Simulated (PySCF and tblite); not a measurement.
Results of a calculation; reference values are marked as such.
Stationary points of C2H4O2 at GFN2-xTB, in Å:

Structure A

```
 1 C    -0.801   -0.054   -0.025
 2 C     0.588    0.528   -0.159
 3 O     0.827    1.636   -0.535
 4 O     1.583   -0.313    0.186
 5 H    -1.537    0.687   -0.322
 6 H    -0.983   -0.345    1.009
 7 H    -0.900   -0.932   -0.661
 8 H     1.258   -1.176    0.473
```

Structure B

```
 1 C    -0.960   -0.048   -0.101
 2 C     0.494    0.319   -0.018
 3 O     0.959    1.408   -0.209
 4 O     1.252   -0.740    0.304
 5 H    -1.547    0.827   -0.360
 6 H    -1.283   -0.448    0.857
 7 H    -1.091   -0.824   -0.851
 8 H     2.186   -0.485    0.353
```

Structure C

```
 1 C    -0.884   -0.052   -0.065
 2 C     0.538    0.423   -0.182
 3 O     0.873    1.543   -0.411
 4 O     1.459   -0.593   -0.067
 5 H    -1.569    0.781   -0.189
 6 H    -1.043   -0.524    0.903
 7 H    -1.065   -0.799   -0.835
 8 H     1.690   -0.779    0.846
```

Level: BHandHLYP/pcSseg-1 + D3(BJ), IEF-PCM cyclohexane on GFN2-xTB stationary points, with GFN2-xTB thermal terms.

Problem. Which structure is a saddle point, and along which motion?

Solution. C: one imaginary mode (593i cm⁻¹ at GFN2-xTB, mostly on H8), along the rotation about the C2–O4 bond (torsion C1–C2–O4–H from 180° to 360°, rising).

Problem. Give their symmetry and energies above the lowest.

Solution. A Cs, 5.2 kcal/mol; B Cs, 0.0 kcal/mol; C C1, 12.6 kcal/mol.

Timing: the run behind this (8 atoms in its input) took 12 s of wall time on one thread of Arm Neoverse V1, with a peak memory of 0.42 GiB. The host was shared, so the time is rough.
